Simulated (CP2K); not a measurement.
**Two attempts at BH3S (SMILES BS)**

Aim: a single-point energy of BH3S at MNDO.

The calculation is run with CP2K 2026.2.

5 further runs of the same task are left out: 3 that didn't finish, 2 set aside as unsound or not needed.

### 1 The system as given

BH3S: 5 atoms, total charge 0, spin state singlet. SMILES: `BS`. Geometry: relaxed at PBE0-D4/def2-TZVP.

Bond lengths: B1–S2 1.765 Å, B1–H3 1.192 Å, B1–H4 1.190 Å, S2–H5 1.344 Å. Angles: B1–S2–H5 99.2°, S2–B1–H3 115.8°, S2–B1–H4 121.4°, H3–B1–H4 122.7°.

### 2 The input as first written

calc.inp

```
&GLOBAL
  PROJECT_NAME calc
  RUN_TYPE OPT
  PRINT_LEVEL MEDIUM
&END

&FORCE_EVAL
  METHOD QS
  &DFT
    &QS
      METHOD MNDO
      EPS_DEFAULT 1.0E-10
      &SE
        &COULOMB
          CUTOFF [angstrom] 50
          RC_RANGE [angstrom] 0
        &END
        &EXCHANGE
          CUTOFF [angstrom] 50
          RC_RANGE [angstrom] 0
        &END
      &END
    &END
    &POISSON
      PERIODIC NONE
      POISSON_SOLVER ANALYTIC
    &END
    ! self-consistent field
    &SCF
      SCF_GUESS ATOMIC
      EPS_SCF 1.0E-07
      MAX_SCF 100
      ADDED_MOS 8
      &DIAGONALIZATION
        ALGORITHM STANDARD
      &END
      &MIXING
        METHOD DIRECT_P_MIXING
        ALPHA 0.4
      &END
    &END
    ! extra output
    &PRINT
      &MOMENTS
        PERIODIC F
        REFERENCE COM
        MAX_MOMENT 1
      &END
      &MO ON
        ENERGIES T
        OCCUPATION_NUMBERS T
        NDIGITS 6
        &EACH
          QS_SCF 0
        &END
        ADD_LAST NUMERIC
      &END
      &HIRSHFELD OFF
      &END
    &END
  &END
  ! structure
  &SUBSYS
    ! vacuum box
    &CELL
      ABC 11 10.6 8.6
      PERIODIC NONE
    &END
    &COORD
      UNIT bohr
      B     -0.7409616    -0.7955747     0.1664849
      S      0.3055687     2.3374022    -0.2915847
      H     -2.9534530    -1.0514436     0.4992656
      H      0.6937185    -2.5276977     0.1402177
      H      2.7894247     1.8980409    -0.5926181
    &END
    &TOPOLOGY
      &CENTER_COORDINATES
      &END
    &END
  &END
&END
```

The run is started by

```sh
$ OMP_NUM_THREADS=1 cp2k.psmp -i calc.inp -o calc.out
```

What it wrote:

```text
*******************************************************************************
 *   ___                                                                       *
 *  /   \                                                                      *
 * [ABORT]                                                                     *
 *  \___/                    invalid value for enumeration:OPT                 *
 *    |                                                                        *
 *  O/|                                                                        *
 * /| |                                                                        *
 * / \                                     input/input_enumeration_types.F:215 *
 *******************************************************************************

 ===== Routine Calling Stack =====

            4 val_create_parsing
            3 section_vals_parse
            2 section_vals_parse
            1 read_input

Program received signal SIGABRT: Process abort signal.

Backtrace for this error:
#0  0x4d04aa4bf957 in ???
#1  0x4d04cad74cac in __pthread_kill_implementation
#2  0x4d04cad1bfb7 in raise
#3  0x4d04cad05d37 in abort
#4  0x4d04aab92d83 in ???
#5  0x4d04aab94297 in ???
#6  0x4d04aab94497 in ???
#7  0x4d04aacf226f in ???
#8  0x4d04aad0183b in ???
#9  0x4d04aad0367b in ???
#10  0x4d04aad038f7 in ???
#11  0x4d04aa5d9807 in ???
#12  0x4d04aae44e8b in ???
#13  0x4d04aae49d0b in ???
#14  0x4d04aa560db3 in ???
#15  0x4d04aa55ef13 in ???
#16  0x4d04cad06573 in __libc_start_call_main
#17  0x4d04cad06657 in __libc_start_main_impl
#18  0x4d04aa55f06f in ???
#19  0xffffffffffffffff in ???
```

It took 0.34 s on 1 thread of Arm Neoverse N1, shared host; peak memory 0.13 GiB.

### 3 Reading the log

The program refused the input.

The log says `\___/                    invalid value for enumeration:OPT`. The fault: unknown run type.

### 4 Try two

job.inp

```
&GLOBAL
   PROJECT_NAME job
   RUN_TYPE ENERGY
   PRINT_LEVEL MEDIUM
&END GLOBAL

&FORCE_EVAL
   METHOD Quickstep
   &DFT
      CHARGE 0
      MULTIPLICITY 1
      &QS
         METHOD MNDO
         EPS_DEFAULT 1.0E-10
         &SE
            &COULOMB
               CUTOFF [angstrom] 50
               RC_RANGE [angstrom] 0
            &END COULOMB
            &EXCHANGE
               CUTOFF [angstrom] 50
               RC_RANGE [angstrom] 0
            &END EXCHANGE
         &END SE
      &END QS
      &POISSON
         PERIODIC NONE
         POISSON_SOLVER ANALYTIC
      &END POISSON
      &SCF
         SCF_GUESS ATOMIC
         EPS_SCF 1.0E-07
         MAX_SCF 100
         ADDED_MOS 8
         &DIAGONALIZATION
            ALGORITHM STANDARD
         &END DIAGONALIZATION
         &MIXING
            METHOD DIRECT_P_MIXING
            ALPHA 0.4
         &END MIXING
      &END SCF
      &PRINT
         &MOMENTS
            PERIODIC F
            REFERENCE COM
            MAX_MOMENT 1
         &END MOMENTS
         &MO ON
            ENERGIES T
            OCCUPATION_NUMBERS T
            NDIGITS 6
            &EACH
               QS_SCF 0
            &END EACH
            ADD_LAST NUMERIC
         &END MO
         &HIRSHFELD OFF
         &END HIRSHFELD
      &END PRINT
   &END DFT
   &SUBSYS
      &CELL
         ABC [angstrom] 11 10.6 8.6
         PERIODIC NONE
      &END CELL
      &COORD
         UNIT bohr
         B     -0.7409616    -0.7955747     0.1664849
         S      0.3055687     2.3374022    -0.2915847
         H     -2.9534530    -1.0514436     0.4992656
         H      0.6937185    -2.5276977     0.1402177
         H      2.7894247     1.8980409    -0.5926181
      &END COORD
      &TOPOLOGY
         &CENTER_COORDINATES
         &END CENTER_COORDINATES
      &END TOPOLOGY
   &END SUBSYS
&END FORCE_EVAL
```

The run is started by

```sh
$ OMP_NUM_THREADS=1 cp2k.psmp -i job.inp -o job.out
```

What it wrote:

```text
CP2K| version string:                                       CP2K version 2026.2
[...]
 GLOBAL| Method name                                                        CP2K
[...]
 GLOBAL| Run type                                                         ENERGY
[...]
 *** WARNING in qs_environment.F:2210 :: More added MOs requested than     ***
 *** available. The full set of unoccupied MOs will be used. Use           ***
 *** 'ADDED_MOS -1' to always use all available MOs and to get rid of this ***
[...]
                             - Atoms:                                          5
[...]
                             - Spherical basis functions:                     11
[...]
 Number of electrons:                                                         12
[...]
     1 P_Mix/Diag. 0.40E+00    0.0     0.86924324        -9.9931568089 -9.99E+00
[...]
    19 DIIS/Diag.  0.53E-07    0.0     0.00000009       -12.5642717612 -5.33E-15
  *** SCF run converged in    19 steps ***
  Core-core repulsion energy [eV]:                            327.36426121009777
  Core Hamiltonian energy [eV]:                              -524.25967501057983
  Two-electron integral energy [eV]:                         -289.99161594555619
  Electronic energy [eV]:                                    -669.25548298335787
  Total energy [eV]:                                         -341.89122177326010
  Atomic reference energy [eV]:                               341.58912191263801
  Heat of formation [kcal/mol]:                                -6.96658883784740
[...]
 SE_DIPOLE| Moment [Debye]         -1.00140277       0.44792137       0.09435191
 SE_DIPOLE| Derivative [a.u.]       0.00000000       0.00000000       0.00000000
 ENERGY| Total FORCE_EVAL ( QS ) energy [hartree]            -12.564271761242493
[...]
```

It took 0.44 s on 1 thread of Arm Neoverse N1, shared host; peak memory 0.13 GiB.

### 5 Summary of results

At MNDO:

| quantity | value |
| --- | --- |
| total energy | -12.56427 Eh |
| dipole moment | 1.10 D |
| HOMO energy | -10.79 eV |
| LUMO energy | 0.79 eV |
| HOMO–LUMO gap | 11.57 eV |
| heat of formation | -7.0 kcal/mol |
